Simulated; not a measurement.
# AlNaH (doublet): trial inputs and their diagnosis at angle Na2–Al1–H3 = 91.1°

3 inputs are run for AlNaH (doublet) as typed; the log has to tell whether the result can be used and what must change.

Program: an electronic-structure code, Gaussian basis. Level of theory: the settings change from run to run. These are calculated values, not measurements.

28 further runs of the same task are left out: 16 for a known fault of the program, 7 that didn't finish, 5 set aside as unsound or not needed. Runs told in other sessions of the task aren't counted.

### Step 1. The geometry

The geometry derives from a PBE0/def2-TZVP stationary point (not a proven minimum). One angle is set to the value named; bond lengths are kept.

3 atoms, charge 0, spin multiplicity 2.

Atoms are counted from 1 here; the program's logs count them from 0.

Bond lengths: Al1–H3 1.640 Å.

### Step 2. Input 1

in.yaml reads:

```yaml
crystal:
  periodic: [false, false, false]
  atoms:
    - {symbol: Al, position_ang: [0.000000, -0.470376, 1.256561]}
    - {symbol: Na, position_ang: [0.000000, 0.505192, -1.554711]}
    - {symbol: H, position_ang: [0.000000, 1.068735, 1.823997]}
basis:
  gaussian: {orbitals: cc-pVDZ}
magnetization: {spin_polarized: false, initial_magnetization: 2}
correlation: {method: sc_nevpt2, electrons: all, active_space: {window: {electrons: 11, orbitals: 7}}}
accuracy: high
output: {forces: true}
```

On the command line:

```console
$ dft run in.yaml --threads 1 --pin off --events-out ev --progress --plain --max-ram 2393MiB
```

What it wrote:

```text
Error: a molecule whose nuclei and cores have a total charge of 25 cannot have a net charge of 0 together with 2 unpaired electrons
```

It took 0.03 s on 1 thread of Arm Neoverse V1, shared host.

What is wrong: The run was refused. The number of unpaired electrons doesn't fit the electron count. To mend it, make charge and initial_magnetization agree.

### Step 3. Input 2

in.yaml reads:

```yaml
crystal:
  periodic: [false, false, false]
  atoms:
    - {symbol: Al, position_ang: [0.000000, -0.470376, 1.256561]}
    - {symbol: Na, position_ang: [0.000000, 0.505192, -1.554711]}
    - {symbol: H, position_ang: [0.000000, 1.068735, 1.823997]}
basis:
  gaussian: {orbitals: def2-SVP}
magnetization: {spin_polarized: false, initial_magnetization: 1}
hamiltonian: {xc: r2scan}
correlation: {method: fic_mrcisd_q, electrons: outside_noble_gas, active_space: {window: {electrons: 3, orbitals: 3}}}
```

Same command.

What it wrote:

```text
Error: invalid value for `correlation.active_space`: it starts from restricted Hartree–Fock orbitals; set hamiltonian.xc: hf without magnetization.spin_polarized
```

Run time: 0.03 s. Hardware: 1 thread of Arm Neoverse V1, shared host.

What is wrong: The run was refused. An active space is asked on a functional's orbitals. Cure: start from Hartree-Fock.

### Step 4. Input 3

in.yaml reads:

```yaml
crystal:
  periodic: [false, false, false]
  atoms:
    - {symbol: Al, position_ang: [0.000000, -0.470376, 1.256561]}
    - {symbol: Na, position_ang: [0.000000, 0.505192, -1.554711]}
    - {symbol: H, position_ang: [0.000000, 1.068735, 1.823997]}
basis:
  gaussian: {orbitals: def2-TZVPP}
magnetization: {spin_polarized: false, initial_magnetization: 1}
correlation: {method: fci, electrons: all, diis_vectors: 1}
scf: {omitted_lower_state_checks: [cluster_reference]}
```

The command is unchanged.

What it wrote:

```text
Error: "diis_vectors" apply only to coupled cluster; leave them out
```

Run time: 0.03 s. Hardware: 1 thread of Arm Neoverse V1, shared host.

**Diagnosis.** The run was refused. It says: «"diis_vectors" apply only to coupled cluster».

### Step 5. How the runs ended

| input | level | ended | cause | time |
| --- | --- | --- | --- | --- |
| 1 | NEVPT2(11,7)/cc-pVDZ | refused | the number of unpaired electrons doesn't fit the electron count | 0.03 s |
| 2 | MRCISD+Q(3,3)/def2-SVP | refused | an active space is asked on a functional's orbitals | 0.03 s |
| 3 | FCI/def2-TZVPP | refused | "diis_vectors" apply only to coupled cluster | 0.03 s |

3 refused.
